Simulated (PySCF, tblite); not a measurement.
# C₃H₆O₂: changes of charge, part 2 of 4

tblite 0.8.0 and PySCF 2.14.0. Atoms count from 0.

## (11) Harmonic vibrations (C3H6O2+ (doublet), C1C[O+]CO1): PBE0-D3(BJ)/def2-SVP

What the job is given:

```
{"job": {"xc": "PBE0", "basis": "def2-SVP", "d3": "d3bj", "grid": 2, "kind": "hessian"}, "charge": 1, "multiplicity": 2}
C     -0.423188     1.020143     0.141165
C     -1.024214    -0.397734     0.157403
O      0.098743    -1.250096    -0.117761
C      1.201165    -0.509898    -0.272848
O      0.970011     0.799108    -0.131108
H     -0.489163     1.557105     1.099846
H     -0.813488     1.673347    -0.654678
H     -1.777900    -0.584986    -0.623001
H     -1.440977    -0.707571     1.128328
H      2.029360    -0.857872     0.423661
H      1.704409    -0.731714    -1.268334
```

Log:

```text
coarse grid: 9152 points
cycle   1  E = -267.3891492118  dE =  1.132e+00  |g| = 4.078e-01  |ddm| = 2.342e+00
cycle   2  E = -267.3502959730  dE =  3.885e-02  |g| = 5.380e-01  |ddm| = 6.279e-01
cycle   3  E = -267.4584859554  dE = -1.082e-01  |g| = 4.774e-02  |ddm| = 3.565e-01
cycle   4  E = -267.4592963358  dE = -8.104e-04  |g| = 1.969e-02  |ddm| = 4.516e-02
cycle   5  E = -267.4594743606  dE = -1.780e-04  |g| = 4.678e-03  |ddm| = 2.129e-02
cycle   6  E = -267.4594889875  dE = -1.463e-05  |g| = 1.797e-03  |ddm| = 5.901e-03
cycle   7  E = -267.4594896616  dE = -6.741e-07  |g| = 1.886e-03  |ddm| = 2.859e-03
final grid: 88272 points
cycle   8  E = -267.5088643642  dE = -3.960e-06  |g| = 9.463e-03  |ddm| = 1.741e-02
cycle   9  E = -267.5087557773  dE =  1.086e-04  |g| = 1.918e-02  |ddm| = 2.027e-02
cycle  10  E = -267.5088893753  dE = -1.336e-04  |g| = 4.905e-03  |ddm| = 1.673e-02
cycle  11  E = -267.5088987154  dE = -9.340e-06  |g| = 2.127e-04  |ddm| = 3.705e-03
cycle  12  E = -267.5088987363  dE = -2.091e-08  |g| = 1.111e-04  |ddm| = 2.749e-04
cycle  13  E = -267.5088987426  dE = -6.266e-09  |g| = 4.953e-05  |ddm| = 1.079e-04
cycle  14  E = -267.5088987439  dE = -1.321e-09  |g| = 2.779e-05  |ddm| = 6.357e-05
cycle  15  E = -267.5088987442  dE = -3.300e-10  |g| = 1.645e-05  |ddm| = 2.884e-05
cycle  16  E = -267.5088987444  dE = -1.239e-10  |g| = 8.964e-06  |ddm| = 1.998e-05
cycle  17  E = -267.5088987444  dE = -4.275e-11  |g| = 3.531e-06  |ddm| = 1.478e-05
converged SCF energy = -267.5088987444

mode    cm-1
  1    -100.9
  2     235.0
  3     737.5
  4     760.0
  5     829.1
  6     847.5
  7     894.4
  8     949.5
  9    1009.7
 10    1041.1
 11    1095.6
 12    1118.6
 13    1130.8
 14    1200.8
 15    1235.9
 16    1257.0
 17    1259.2
 18    1343.8
 19    1384.2
 20    1465.2
 21    1479.4
 22    2695.2
 23    2762.4
 24    3087.0
 25    3099.2
 26    3157.6
 27    3169.1
ZPE 235.339  H(298)-E 250.217  G(298)-E 162.696 kJ/mol  S 293.54 J/(mol K)
```

Run time: 4.9 min. Hardware: 1 thread of Intel Xeon Platinum 8259CL at 2.50GHz, shared host; peak memory 1.7 GiB.

Zero-point energy 235.34 kJ/mol (xTB gave 225.29). The log holds an imaginary mode, so this geometry is no minimum and the value is not that of one.

## (12) Geometry optimisation at PBE0-D3(BJ)/def2-SVP

This step treats C₃H₆O₂+ (doublet), labelled `C1C[O+]CO1` (the label fixes atoms and charge, not where charge and spin sit).

What the job is given:

```
{"job": {"xc": "PBE0", "basis": "def2-SVP", "d3": "d3bj", "grid": 1, "kind": "geom"}, "charge": 1, "multiplicity": 2}
C     -0.414487     1.017109     0.187911
C     -1.033200    -0.394600     0.110718
O      0.107091    -1.253307    -0.073930
C      1.201184    -0.510016    -0.272849
O      0.961948     0.802297    -0.175000
H     -0.419205     1.469618     1.199402
H     -0.841115     1.746031    -0.526406
H     -1.708562    -0.556856    -0.752889
H     -1.554113    -0.720080     1.030651
H      2.042565    -0.827121     0.423418
H      1.691313    -0.762720    -1.268108
```

Log:

```text
step   0  E = -267.50887687  max force = 0.003490
step   1  E = -267.48235857  max force = 0.078149
step   2  E = -267.50369679  max force = 0.032588
step   3  E = -267.50798297  max force = 0.012527
step   4  E = -267.50888261  max force = 0.002447
step   5  E = -267.50895670  max force = 0.000530
step   6  E = -267.50896187  max force = 0.000218
optimisation converged
```

Run time: 44 s. Hardware: 1 thread of Intel Xeon Platinum 8259CL at 2.50GHz, shared host.

The steps of the relaxation: (the energy doesn't fall at every step)

```
step  energy from step 0 (eV)  largest force component (eV/Å)
   0                   0.0000                          0.1795
   1                   0.7216                          4.0186
   2                   0.1410                          1.6757
   3                   0.0243                          0.6442
   4                  -0.0002                          0.1258
   5                  -0.0022                          0.0273
   6                  -0.0023                          0.0112
```

Close pairs (by a distance rule), those that changed most:

```
  bond  before (Å)  after (Å)  change (Å)
 C1–H7       1.108      1.102      -0.006
 C0–H5       1.108      1.102      -0.006
 C0–H6       1.106      1.100      -0.006
 C1–H8       1.106      1.100      -0.006
 C0–C1       1.543      1.538      -0.005
 C0–O4       1.440      1.437      -0.002
 C1–O2       1.439      1.437      -0.002
C3–H10       1.138      1.137      -0.001
```

The end geometry stands in the next job.

```
                         at the end point                value
  point group (found at 0.08 Å tolerance)                   C2
rotational constants (GHz, main isotopes)  7.817, 7.809, 4.222
                                     ⟨S²⟩                0.754
```

## (13) Harmonic vibrations (C3H6O2+ (doublet), C1C[O+]CO1): PBE0-D3(BJ)/def2-SVP

What the job is given:

```
{"job": {"xc": "PBE0", "basis": "def2-SVP", "d3": "d3bj", "grid": 2, "kind": "hessian"}, "charge": 1, "multiplicity": 2}
C     -0.402977     1.035389     0.070839
C     -1.020222    -0.363625     0.237939
O      0.100595    -1.250090     0.086044
C      1.179041    -0.550610    -0.281988
O      0.945146     0.764398    -0.347103
H     -0.343484     1.625553     0.999772
H     -0.873251     1.653651    -0.708298
H     -1.757608    -0.635947    -0.534537
H     -1.461742    -0.553905     1.227600
H      2.063712    -0.775870     0.395489
H      1.603813    -0.938636    -1.262718
```

Log:

```text
coarse grid: 9152 points
cycle   1  E = -267.3890709082  dE =  1.132e+00  |g| = 4.078e-01  |ddm| = 2.342e+00
cycle   2  E = -267.3500284139  dE =  3.904e-02  |g| = 5.385e-01  |ddm| = 6.295e-01
cycle   3  E = -267.4584175836  dE = -1.084e-01  |g| = 4.768e-02  |ddm| = 3.573e-01
cycle   4  E = -267.4592250482  dE = -8.075e-04  |g| = 1.974e-02  |ddm| = 4.532e-02
cycle   5  E = -267.4594030402  dE = -1.780e-04  |g| = 4.933e-03  |ddm| = 2.143e-02
cycle   6  E = -267.4594140758  dE = -1.104e-05  |g| = 3.827e-03  |ddm| = 6.974e-03
cycle   7  E = -267.4594180838  dE = -4.008e-06  |g| = 2.528e-03  |ddm| = 4.870e-03
final grid: 88272 points
cycle   8  E = -267.5089549617  dE =  5.814e-06  |g| = 1.104e-02  |ddm| = 1.829e-02
cycle   9  E = -267.5087658972  dE =  1.891e-04  |g| = 2.457e-02  |ddm| = 2.608e-02
cycle  10  E = -267.5089916812  dE = -2.258e-04  |g| = 5.245e-03  |ddm| = 2.126e-02
cycle  11  E = -267.5090023815  dE = -1.070e-05  |g| = 2.559e-04  |ddm| = 3.886e-03
cycle  12  E = -267.5090024116  dE = -3.014e-08  |g| = 1.240e-04  |ddm| = 3.075e-04
cycle  13  E = -267.5090024203  dE = -8.702e-09  |g| = 4.824e-05  |ddm| = 1.299e-04
cycle  14  E = -267.5090024218  dE = -1.445e-09  |g| = 2.597e-05  |ddm| = 6.698e-05
cycle  15  E = -267.5090024221  dE = -3.121e-10  |g| = 1.402e-05  |ddm| = 2.780e-05
cycle  16  E = -267.5090024222  dE = -8.168e-11  |g| = 8.114e-06  |ddm| = 1.581e-05
converged SCF energy = -267.5090024222

mode    cm-1
  1     -65.9
  2     235.4
  3     721.7
  4     769.3
  5     828.2
  6     844.3
  7     902.4
  8     948.9
  9    1008.5
 10    1041.3
 11    1094.9
 12    1119.5
 13    1126.3
 14    1200.4
 15    1235.4
 16    1258.2
 17    1258.5
 18    1344.0
 19    1384.7
 20    1464.1
 21    1478.2
 22    2696.8
 23    2762.8
 24    3083.8
 25    3094.9
 26    3159.1
 27    3169.6
ZPE 235.049  H(298)-E 250.113  G(298)-E 162.239 kJ/mol  S 294.73 J/(mol K)
```

It took 4.8 min on 1 thread of Intel Xeon Platinum 8259CL at 2.50GHz, shared host; peak memory 1.7 GiB.

Zero-point energy 235.05 kJ/mol (xTB gave 225.29). The log holds an imaginary mode, so this geometry is no minimum and the value is not that of one.

## (14) Single point (C3H6O2): wB97X-D3(BJ)/ma-def2-TZVP

Geometry: PBE0-D3(BJ)/def2-SVP, that of another charge or spin state.

Settings changed since step 13:

```diff
@@ -1,2 +1,2 @@
-{"job": {"xc": "PBE0", "basis": "def2-SVP", "d3": "d3bj", "grid": 2, "kind": "hessian"}, "charge": 1, "multiplicity": 2}
+{"job": {"kind": "sp", "xc": "wB97X", "basis": "ma-def2-TZVP", "d3": "d3bj", "grid": 2}, "charge": 0, "multiplicity": 1}
 C     -0.402977     1.035389     0.070839
```

Log:

```text
coarse grid: 9152 points
cycle   1  E = -268.4198099597  dE =  1.060e+00  |g| = 7.860e-01  |ddm| = 2.310e+00
cycle   2  E = -268.4247690553  dE = -4.959e-03  |g| = 8.192e-01  |ddm| = 8.272e-01
cycle   3  E = -268.5317373373  dE = -1.070e-01  |g| = 4.592e-02  |ddm| = 3.776e-01
cycle   4  E = -268.5321471982  dE = -4.099e-04  |g| = 2.000e-02  |ddm| = 4.784e-02
cycle   5  E = -268.5322370821  dE = -8.988e-05  |g| = 4.481e-03  |ddm| = 2.068e-02
cycle   6  E = -268.5322426549  dE = -5.573e-06  |g| = 6.026e-04  |ddm| = 6.155e-03
final grid: 88272 points
cycle   7  E = -268.5284156123  dE = -4.767e-05  |g| = 6.657e-03  |ddm| = 3.707e-02
cycle   8  E = -268.5284151961  dE =  4.162e-07  |g| = 6.851e-03  |ddm| = 6.064e-03
cycle   9  E = -268.5284224810  dE = -7.285e-06  |g| = 2.730e-04  |ddm| = 3.027e-03
cycle  10  E = -268.5284224995  dE = -1.847e-08  |g| = 1.204e-04  |ddm| = 3.837e-04
cycle  11  E = -268.5284225030  dE = -3.535e-09  |g| = 2.508e-05  |ddm| = 1.042e-04
converged SCF energy = -268.5284225030
```

Wall time 11 s (1 thread of Intel Xeon Platinum 8259CL at 2.50GHz, shared host); peak memory 0.69 GiB.

## (15) Single point (C3H6O2+ (doublet), C1C[O+]CO1): wB97X-D3(BJ)/ma-def2-TZVP

Geometry: PBE0-D3(BJ)/def2-SVP.

Settings changed since step 14:

```diff
@@ -1,2 +1,2 @@
-{"job": {"kind": "sp", "xc": "wB97X", "basis": "ma-def2-TZVP", "d3": "d3bj", "grid": 2}, "charge": 0, "multiplicity": 1}
+{"job": {"kind": "sp", "xc": "wB97X", "basis": "ma-def2-TZVP", "d3": "d3bj", "grid": 2}, "charge": 1, "multiplicity": 2}
 C     -0.402977     1.035389     0.070839
```

Log:

```text
final grid: 88272 points
cycle   1  E = -268.1647648977  dE = -2.147e-02  |g| = 2.399e-01  |ddm| = 3.860e-01
cycle   2  E = -268.1676403985  dE = -2.876e-03  |g| = 2.284e-01  |ddm| = 2.077e-01
cycle   3  E = -268.1848999599  dE = -1.726e-02  |g| = 2.075e-02  |ddm| = 1.052e-01
cycle   4  E = -268.1850786205  dE = -1.787e-04  |g| = 4.811e-03  |ddm| = 1.290e-02
cycle   5  E = -268.1851055651  dE = -2.694e-05  |g| = 1.546e-03  |ddm| = 8.071e-03
cycle   6  E = -268.1851084211  dE = -2.856e-06  |g| = 7.275e-04  |ddm| = 2.122e-03
cycle   7  E = -268.1851087935  dE = -3.724e-07  |g| = 3.739e-04  |ddm| = 7.477e-04
cycle   8  E = -268.1851088590  dE = -6.553e-08  |g| = 1.870e-04  |ddm| = 3.551e-04
cycle   9  E = -268.1851088777  dE = -1.869e-08  |g| = 3.691e-05  |ddm| = 1.640e-04
cycle  10  E = -268.1851088807  dE = -3.017e-09  |g| = 1.671e-05  |ddm| = 7.407e-05
converged SCF energy = -268.1851088807
```

It took 23 s on 1 thread of Intel Xeon Platinum 8259CL at 2.50GHz, shared host; peak memory 0.81 GiB.

## (16) Single point (C₃H₆O₂): wB97X-D3(BJ)/ma-def2-TZVP in dichloromethane

Geometry: PBE0-D3(BJ)/def2-SVP.

What the job is given:

```
{"job": {"kind": "sp", "xc": "wB97X", "basis": "ma-def2-TZVP", "d3": "d3bj", "grid": 2, "solvent": "dichloromethane"}, "charge": 0, "multiplicity": 1}
C     -0.353596     1.031226     0.166731
C     -0.957984    -0.376581     0.172058
O      0.157078    -1.190624     0.432025
C      1.194592    -0.575956    -0.258817
O      1.007058     0.807170    -0.134202
H     -0.436700     1.521110     1.152268
H     -0.820707     1.686659    -0.587626
H     -1.405606    -0.621798    -0.811697
H     -1.713390    -0.538047     0.953056
H      2.155124    -0.870794     0.191812
H      1.181451    -0.867986    -1.333794
```

Log:

```text
final grid: 88272 points
cycle   1  E = -268.5497694108  dE = -5.715e-04  |g| = 1.598e-02  |ddm| = 1.415e-01
cycle   2  E = -268.5498116613  dE = -4.225e-05  |g| = 1.526e-02  |ddm| = 3.719e-02
cycle   3  E = -268.5498495524  dE = -3.789e-05  |g| = 2.028e-03  |ddm| = 9.270e-03
cycle   4  E = -268.5498524578  dE = -2.905e-06  |g| = 7.010e-04  |ddm| = 8.711e-03
cycle   5  E = -268.5498526901  dE = -2.323e-07  |g| = 2.207e-04  |ddm| = 2.069e-03
cycle   6  E = -268.5498527079  dE = -1.787e-08  |g| = 4.583e-05  |ddm| = 4.101e-04
cycle   7  E = -268.5498527094  dE = -1.448e-09  |g| = 1.609e-05  |ddm| = 2.030e-04
converged SCF energy = -268.5498527094
```

Wall time 12 s (1 thread of Intel Xeon Platinum 8259CL at 2.50GHz, shared host); peak memory 0.81 GiB.

## (17) Single point (C₃H₆O₂+ (doublet), C1C[O+]CO1): wB97X-D3(BJ)/ma-def2-TZVP in dichloromethane

Geometry: PBE0-D3(BJ)/def2-SVP.

What the job is given:

```
{"job": {"kind": "sp", "xc": "wB97X", "basis": "ma-def2-TZVP", "d3": "d3bj", "grid": 2, "solvent": "dichloromethane"}, "charge": 1, "multiplicity": 2}
C     -0.402977     1.035389     0.070839
C     -1.020222    -0.363625     0.237939
O      0.100595    -1.250090     0.086044
C      1.179041    -0.550610    -0.281988
O      0.945146     0.764398    -0.347103
H     -0.343484     1.625553     0.999772
H     -0.873251     1.653651    -0.708298
H     -1.757608    -0.635947    -0.534537
H     -1.461742    -0.553905     1.227600
H      2.063712    -0.775870     0.395489
H      1.603813    -0.938636    -1.262718
```

Log:

```text
final grid: 88272 points
cycle   1  E = -268.2750451193  dE = -4.817e-04  |g| = 1.071e-02  |ddm| = 8.241e-02
cycle   2  E = -268.2750870067  dE = -4.189e-05  |g| = 9.091e-03  |ddm| = 2.044e-02
cycle   3  E = -268.2751171594  dE = -3.015e-05  |g| = 1.924e-03  |ddm| = 4.965e-03
cycle   4  E = -268.2751214897  dE = -4.330e-06  |g| = 7.948e-04  |ddm| = 3.703e-03
cycle   5  E = -268.2751226104  dE = -1.121e-06  |g| = 3.319e-04  |ddm| = 1.483e-03
cycle   6  E = -268.2751228508  dE = -2.405e-07  |g| = 1.141e-04  |ddm| = 6.290e-04
cycle   7  E = -268.2751228749  dE = -2.402e-08  |g| = 7.318e-05  |ddm| = 2.642e-04
cycle   8  E = -268.2751228773  dE = -2.428e-09  |g| = 1.741e-05  |ddm| = 5.377e-05
converged SCF energy = -268.2751228773
```

Run time: 20 s. Hardware: 1 thread of Intel Xeon Platinum 8259CL at 2.50GHz, shared host; peak memory 0.81 GiB.

## (18) Changes of charge: wB97X-D3(BJ)/ma-def2-TZVP

This step combines the energies above: geometries from PBE0-D3(BJ)/def2-SVP, zero-point and thermal terms from PBE0-D3(BJ)/def2-SVP.

What the job is given:

```
{"job": {"kind": "rx", "dirs": [1], "geom": {"xc": "PBE0", "basis": "def2-SVP", "d3": "d3bj", "grid": 1}, "hess": 1, "level": {"xc": "wB97X", "basis": "ma-def2-TZVP", "d3": "d3bj", "solvents": ["dichloromethane"]}}, "charge": 0, "multiplicity": 1}
C     -0.353596     1.031226     0.166731
C     -0.957984    -0.376581     0.172058
O      0.157078    -1.190624     0.432025
C      1.194592    -0.575956    -0.258817
O      1.007058     0.807170    -0.134202
H     -0.436700     1.521110     1.152268
H     -0.820707     1.686659    -0.587626
H     -1.405606    -0.621798    -0.811697
H     -1.713390    -0.538047     0.953056
H      2.155124    -0.870794     0.191812
H      1.181451    -0.867986    -1.333794
```

Output (the driver's rows laid out field by field):

```text
ionisation and electron attachment, wB97X-D3(BJ)/ma-def2-TZVP // PBE0-D3(BJ)/def2-SVP

row 1
  change                  oxidation
  charge                  1
  multiplicity            2
  vertical_ev             10.0806
  vertical_s2             0.755
  formula                 C3H6O2
  smiles                  C1C[O+]CO1
  kept                    yes
  pieces                  1
  point_group             C2
  faults                  imaginary_mode
  adiabatic_electronic_ev 9.7586
  adiabatic_ev            9.644
  free_energy_ev          9.6406
  s2                      0.755
  bonds_moved             3 4 1.401 1.337; 2 3 1.39 1.337; 3 9 1.101 1.137; 1 2 1.405 1.437
  spin_on                 4 O 0.314; 2 O 0.313; 10 H 0.155; 9 H 0.155
  charge_moved            4 O 0.226; 2 O 0.205; 10 H 0.176; 9 H 0.126
  vertical_back_ev        9.342
  relaxation_parent_ev    0.4165
  relaxation_ion_ev       0.322
  reorganisation_ev       0.7385
  solution                solvent dichloromethane, absolute_potential_v 7.3578, solvation_parent_kj -16.08, solvation_ion_kj -236.33
```

It took 17 min on 1 thread of Intel Xeon Platinum 8259CL at 2.50GHz, shared host; peak memory 0.81 GiB.

Energy taken up on oxidation, or given off on reduction (eV; adiabatic with zero-point energy):

```
                    change     product  vertical  adiabatic  free energy  reorganisation  ⟨S²⟩
oxidation (multiplicity 2)  C1C[O+]CO1     10.08       9.64         9.64            0.74  0.76
```

On oxidation to multiplicity 2 charge changes most on O4 (+0.23 e), O2 (+0.20 e), H10 (+0.18 e); the spin sits on O4 (0.31), O2 (0.31), H10 (0.15); the bond C3–O4 goes from 1.401 to 1.337 Å; the absolute potential is 7.36 V in dichloromethane.

The driver flags rows whose values are rough: an imaginary mode (oxidation).

## (19) Single point (C₃H₆O₂): TPSSh-D3(BJ)/ma-def2-SVP

Geometry: PBE0-D3(BJ)/def2-SVP.

Settings changed since step 18:

```diff
@@ -1,2 +1,2 @@
-{"job": {"kind": "rx", "dirs": [1], "geom": {"xc": "PBE0", "basis": "def2-SVP", "d3": "d3bj", "grid": 1}, "hess": 1, "level": {"xc": "wB97X", "basis": "ma-def2-TZVP", "d3": "d3bj", "solvents": ["dichloromethane"]}}, "charge": 0, "multiplicity": 1}
+{"job": {"kind": "sp", "xc": "TPSSh", "basis": "ma-def2-SVP", "d3": "d3bj", "grid": 1}, "charge": 0, "multiplicity": 1}
 C     -0.353596     1.031226     0.166731
```

Log:

```text
final grid: 40736 points
cycle   1  E = -268.0860347243  dE =  6.672e-01  |g| = 7.099e-01  |ddm| = 3.443e+00
cycle   2  E = -267.9177780563  dE =  1.683e-01  |g| = 1.171e+00  |ddm| = 1.844e+00
cycle   3  E = -268.1778021533  dE = -2.600e-01  |g| = 7.704e-02  |ddm| = 1.217e+00
cycle   4  E = -268.1788622214  dE = -1.060e-03  |g| = 2.256e-02  |ddm| = 9.791e-02
cycle   5  E = -268.1789615580  dE = -9.934e-05  |g| = 9.863e-03  |ddm| = 3.406e-02
cycle   6  E = -268.1789841012  dE = -2.254e-05  |g| = 9.039e-04  |ddm| = 1.155e-02
cycle   7  E = -268.1789842083  dE = -1.071e-07  |g| = 5.492e-04  |ddm| = 1.371e-03
cycle   8  E = -268.1789842646  dE = -5.638e-08  |g| = 5.638e-05  |ddm| = 5.423e-04
cycle   9  E = -268.1789842652  dE = -5.858e-10  |g| = 2.675e-05  |ddm| = 9.264e-05
converged SCF energy = -268.1789842652
```

Run time: 4.2 s. Hardware: 1 thread of Intel Xeon Platinum 8259CL at 2.50GHz, shared host; peak memory 0.49 GiB.

## (20) Single point (C3H6O2+ (doublet)): TPSSh-D3(BJ)/ma-def2-SVP

Geometry: PBE0-D3(BJ)/def2-SVP, that of another charge or spin state.

Settings changed since step 19:

```diff
@@ -1,2 +1,2 @@
-{"job": {"kind": "sp", "xc": "TPSSh", "basis": "ma-def2-SVP", "d3": "d3bj", "grid": 1}, "charge": 0, "multiplicity": 1}
+{"job": {"kind": "sp", "xc": "TPSSh", "basis": "ma-def2-SVP", "d3": "d3bj", "grid": 1}, "charge": 1, "multiplicity": 2}
 C     -0.353596     1.031226     0.166731
```

Log:

```text
final grid: 40736 points
cycle   1  E = -267.8226784745  dE =  7.176e-08  |g| = 4.075e-04  |ddm| = 5.442e-04
cycle   2  E = -267.8226757898  dE =  2.685e-06  |g| = 2.514e-03  |ddm| = 3.494e-03
cycle   3  E = -267.8226785491  dE = -2.759e-06  |g| = 3.756e-05  |ddm| = 2.936e-03
cycle   4  E = -267.8226785494  dE = -2.963e-10  |g| = 2.821e-05  |ddm| = 1.800e-05
converged SCF energy = -267.8226785494
```

Run time: 26 s. Hardware: 1 thread of Intel Xeon Platinum 8259CL at 2.50GHz, shared host; peak memory 0.49 GiB.

## (21) Single point (C₃H₆O₂): TPSSh-D3(BJ)/ma-def2-SVP

Geometry: PBE0-D3(BJ)/def2-SVP, that of another charge or spin state.

What the job is given:

```
{"job": {"kind": "sp", "xc": "TPSSh", "basis": "ma-def2-SVP", "d3": "d3bj", "grid": 1}, "charge": 0, "multiplicity": 1}
C     -0.402977     1.035389     0.070839
C     -1.020222    -0.363625     0.237939
O      0.100595    -1.250090     0.086044
C      1.179041    -0.550610    -0.281988
O      0.945146     0.764398    -0.347103
H     -0.343484     1.625553     0.999772
H     -0.873251     1.653651    -0.708298
H     -1.757608    -0.635947    -0.534537
H     -1.461742    -0.553905     1.227600
H      2.063712    -0.775870     0.395489
H      1.603813    -0.938636    -1.262718
```

Log:

```text
final grid: 40736 points
cycle   1  E = -268.0709687880  dE =  7.259e-01  |g| = 7.128e-01  |ddm| = 3.436e+00
cycle   2  E = -267.9098703713  dE =  1.611e-01  |g| = 1.155e+00  |ddm| = 1.776e+00
cycle   3  E = -268.1621760253  dE = -2.523e-01  |g| = 8.419e-02  |ddm| = 1.163e+00
cycle   4  E = -268.1634743604  dE = -1.298e-03  |g| = 2.779e-02  |ddm| = 1.028e-01
cycle   5  E = -268.1636366259  dE = -1.623e-04  |g| = 8.957e-03  |ddm| = 3.581e-02
cycle   6  E = -268.1636549791  dE = -1.835e-05  |g| = 3.529e-04  |ddm| = 1.060e-02
cycle   7  E = -268.1636549992  dE = -2.011e-08  |g| = 2.104e-04  |ddm| = 6.290e-04
cycle   8  E = -268.1636550102  dE = -1.104e-08  |g| = 3.947e-05  |ddm| = 2.445e-04
cycle   9  E = -268.1636550105  dE = -2.860e-10  |g| = 1.849e-05  |ddm| = 5.106e-05
converged SCF energy = -268.1636550105
```

Run time: 4.3 s. Hardware: 1 thread of Intel Xeon Platinum 8259CL at 2.50GHz, shared host; peak memory 0.49 GiB.

## (22) Single point (C₃H₆O₂+ (doublet), C1C[O+]CO1): TPSSh-D3(BJ)/ma-def2-SVP

Geometry: PBE0-D3(BJ)/def2-SVP.

Settings changed since step 21:

```diff
@@ -1,2 +1,2 @@
-{"job": {"kind": "sp", "xc": "TPSSh", "basis": "ma-def2-SVP", "d3": "d3bj", "grid": 1}, "charge": 0, "multiplicity": 1}
+{"job": {"kind": "sp", "xc": "TPSSh", "basis": "ma-def2-SVP", "d3": "d3bj", "grid": 1}, "charge": 1, "multiplicity": 2}
 C     -0.402977     1.035389     0.070839
```

Log:

```text
final grid: 40736 points
cycle   1  E = -267.7739039233  dE =  1.918e-02  |g| = 3.734e-01  |ddm| = 7.012e-01
cycle   2  E = -267.6912449938  dE =  8.266e-02  |g| = 5.907e-01  |ddm| = 8.347e-01
cycle   3  E = -267.8336520873  dE = -1.424e-01  |g| = 5.328e-02  |ddm| = 5.095e-01
cycle   4  E = -267.8348099958  dE = -1.158e-03  |g| = 1.946e-02  |ddm| = 6.263e-02
cycle   5  E = -267.8345277020  dE =  2.823e-04  |g| = 3.246e-02  |ddm| = 4.787e-02
cycle   6  E = -267.8349726224  dE = -4.449e-04  |g| = 3.634e-03  |ddm| = 3.414e-02
cycle   7  E = -267.8349788550  dE = -6.233e-06  |g| = 1.256e-03  |ddm| = 4.303e-03
cycle   8  E = -267.8349799676  dE = -1.113e-06  |g| = 4.886e-04  |ddm| = 2.024e-03
cycle   9  E = -267.8349801737  dE = -2.061e-07  |g| = 5.766e-05  |ddm| = 9.728e-04
cycle  10  E = -267.8349801768  dE = -3.067e-09  |g| = 1.281e-05  |ddm| = 1.266e-04
converged SCF energy = -267.8349801768
```

It took 8.2 s on 1 thread of Intel Xeon Platinum 8259CL at 2.50GHz, shared host; peak memory 0.49 GiB.

(Part 2 of 4 ends here.)
